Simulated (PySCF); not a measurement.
# One shape, several levels: CHCl3 (chloroform)

Aim: a comparison of 4 runs (HF/STO-3G, HF/3-21G, B3LYP/6-31G*, SCS-MP2/6-311+G**) of CHCl3 (chloroform). 

Program for the calculation: PySCF 2.14.0.

1 further run of the same task is left out (set aside as unsound or not needed).

## Step 1: The molecule

CHCl3 has 5 atoms, charge 0, and is taken as a singlet. As SMILES, `ClC(Cl)Cl`. Geometry: relaxed at PBE0-D4/def2-TZVP.

Bond lengths: Cl1–C2 1.759 Å, C2–Cl3 1.759 Å, C2–Cl4 1.759 Å, C2–H5 1.085 Å. Angles: Cl1–C2–Cl3 111.2°, Cl1–C2–Cl4 111.2°, Cl3–C2–Cl4 111.1°, Cl1–C2–H5 107.7°, Cl3–C2–H5 107.7°, Cl4–C2–H5 107.7°.

## Step 2: The energy at HF/STO-3G (run 1)

run.py reads:

```python
# chloroform
from pyscf import gto, scf

mol = gto.Mole()
mol.atom = '''
Cl  -0.671480   0.393200   1.545220
C    0.050100   0.086910  -0.029470
Cl   1.233860  -1.211460   0.056410
Cl  -1.182490  -0.256800  -1.236530
H    0.570000   0.988150  -0.335650
'''
mol.verbose = 3
mol.charge = 0
mol.max_memory = 1860
mol.basis = 'sto-3g'
mol.build()

mf = scf.RHF(mol)
mf.conv_tol = 1e-10
mf.kernel()
if not mf.converged:
    mf = mf.newton().run(mf.mo_coeff, mf.mo_occ)

etot = mf.e_tot
print('Final energy', etot)
```

Command:

```
OMP_NUM_THREADS=1 python run.py
```

Standard output:

```text
converged SCF energy = -1401.69322584157
Final energy -1401.693225841572
```

Run time: 0.85 s. Hardware: 1 thread of Arm Neoverse V1, shared host; peak memory 0.1 GiB.

## Step 3: The energy at HF/3-21G (run 2)

geometry.xyz reads:

```xyz
5
CHCl3
Cl    -0.671480     0.393200     1.545220
C      0.050100     0.086910    -0.029470
Cl     1.233860    -1.211460     0.056410
Cl    -1.182490    -0.256800    -1.236530
H      0.570000     0.988150    -0.335650
```

input.py reads:

```python
from pyscf import gto

system = gto.M(
    atom='geometry.xyz',
    basis='3-21g',
    verbose=3,
    max_memory=1860,
)

calc0 = system.RHF()
calc0.conv_tol = 1e-10
calc0.kernel()
if not calc0.converged:
    calc0 = calc0.newton().run(calc0.mo_coeff, calc0.mo_occ)

e_tot = calc0.e_tot
print(f'total energy: {e_tot:.8f} hartree')
```

Command:

```
OMP_NUM_THREADS=1 python input.py
```

Standard output:

```text
converged SCF energy = -1410.07594988782
total energy: -1410.07594989 hartree
```

Wall time 1.1 s (1 thread of Arm Neoverse V1, shared host); peak memory 0.12 GiB.

Run 3 isn't shown in full; the table further down has it.

## Step 4: A single-point energy at SCS-MP2/6-311+G(d,p) (run 4)

input.py reads:

```python
# chloroform
from pyscf import gto, mp

system = gto.Mole()
system.atom = '''
Cl    -0.671480     0.393200     1.545220
C      0.050100     0.086910    -0.029470
Cl     1.233860    -1.211460     0.056410
Cl    -1.182490    -0.256800    -1.236530
H      0.570000     0.988150    -0.335650
'''
system.basis = '6-311+g**'
system.max_memory = 1860
system.verbose = 4
system.build()

mf = system.RHF()
mf.conv_tol = 1e-10
mf.kernel()
if not mf.converged:
    mf = mf.newton().run(mf.mo_coeff, mf.mo_occ)

pt = mp.MP2(mf, frozen=16).run()
e_tot = mf.e_tot + 1.2 * pt.e_corr_os + pt.e_corr_ss / 3
print(f'total energy: {e_tot:.8f} hartree')
```

Command:

```
OMP_NUM_THREADS=1 python input.py
```

Standard output:

```text
PySCF version 2.14.0

[... 61 lines left out ...]
converged SCF energy = -1416.96044676386
[... 1 line left out ...]
******** <class 'pyscf.mp.mp2.RMP2'> ********
nocc = 13, nmo = 102
frozen orbitals 16
E(RMP2) = -1417.52722625295  E_corr = -0.566779489085865
E(SCS-RMP2) = -1417.51047931935  E_corr = -0.550032555490777
E_corr(same-spin) = -0.150118651629531
E_corr(oppo-spin) = -0.416660837456333
total energy: -1417.51047932 hartree
```

It took 4.8 s on 1 thread of Arm Neoverse V1, shared host; peak memory 0.37 GiB.

## Step 5: Overview of the runs

```csv
run,level,integration grid,frozen core orbitals,energy (Eh),dipole moment (D) of the reference,HOMO energy (eV),LUMO energy (eV),wall time
1,HF/STO-3G,–,–,-1401.693226,1.62,-11.40,7.16,0.85 s
2,HF/3-21G,–,–,-1410.075950,1.60,-12.61,3.19,1.1 s
3,B3LYP/6-31G* (spherical functions),5,–,-1419.267109,1.25,-8.54,-1.00,12 s
4,SCS-MP2/6-311+G**,–,16,-1417.510479,1.31,-12.35,1.88,4.8 s
```

## Step 6: Summary of results

| quantity | value |
| --- | --- |
| run 4: total energy | -1417.51048 Eh |
| run 4: dipole moment (Hartree–Fock density) | 1.31 D |
| run 4: HOMO energy (Hartree–Fock orbitals) | -12.35 eV |
| run 4: LUMO energy (Hartree–Fock orbitals) | 1.88 eV |
| run 4: HOMO–LUMO gap (Hartree–Fock orbitals) | 14.23 eV |
| run 4: correlation energy (16 core orbitals frozen) | -550.0 mEh |

**Reading.** Over runs 1, 2, 3 the dipole moment (its size) runs from 1.25 D (B3LYP/6-31G*) to 1.62 D (HF/STO-3G). The two ends differ in method and basis. Over runs 1, 2, 3 the HOMO–LUMO gap runs from 7.53 eV (B3LYP/6-31G*) to 18.57 eV (HF/STO-3G). In run 1 the basis is minimal, so the values are rough. All runs together took 19 s, the longest 12 s.
